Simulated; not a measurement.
C3H3F3 can be A, `F/C=C/C(F)F`, or B, `F/C=C(\F)CF`.

Computed with an electronic-structure code on PBE0-D4/def2-TZVP structures; ΔE is electronic, products minus reactants. CCSD(T)/CBS is the MP2 limit (def2-TZVPP, def2-QZVPP) plus CCSD(T) − MP2 in def2-TZVPP, frozen cores. Double bonds are as drawn, so ΔE can hold a change between cis and trans. DFT in def2-TZVPP. B3LYP here is the variant with VWN-RPA as its local correlation; programs differ in this. Each species was taken in one conformer, which may not be the lowest.

**Question.** Which is lower in electronic energy at CCSD(T)/CBS, and by how much? (An estimate is asked.)

**Answer.** The calculation gave: A, by 49.4 kJ/mol.

**Question.** Give E(B) − E(A) in kJ/mol with CCSD(T)/def2-TZVPP, PBE-D4, CCSD/def2-TZVPP, CCSD(T)/def2-SVP, BLYP-D4, r2SCAN-D4, B3LYP-D4. (Estimate.)

**Answer.** The program gave: CCSD(T)/def2-TZVPP 50.7, PBE-D4 45.2, CCSD/def2-TZVPP 50.2, CCSD(T)/def2-SVP 54.5, BLYP-D4 44.4, r2SCAN-D4 49.1, B3LYP-D4 45.7. None reverses the order clearly.

**Question.** Does the order hold for the free energy at 298.15 K (harmonic terms from PBE0-D4)? (An estimate is asked.)

**Answer.** The program gave: Yes: G(B) − G(A) = +48.9 kJ/mol, for one conformer each.

Largest T1 diagnostic: 0.012.

At CCSD(T), def2-SVP lies +5.1 kJ/mol from the extrapolated value and def2-TZVPP +1.3 kJ/mol. From BLYP to BHLYP (50 % exact exchange), in def2-TZVPP and without D4, E(B) − E(A) moves by +3.8 kJ/mol.

Wall-clock times of runs on species here (9 atoms): BLYP-D4/def2-TZVPP single point (2 runs), 1.3 to 1.6 s each; B3LYP-D4/def2-TZVPP single point (2 runs), 2.5 to 3.5 s each; MP2/def2-QZVPP single point (2 runs), 13 to 17 s each; CCSD(T)/def2-TZVPP single point (2 runs), 2 to 2.7 min each. They ran on 4 threads of Arm Neoverse V1 or Arm Neoverse V2. The hosts were shared with other jobs. The program was a development build.
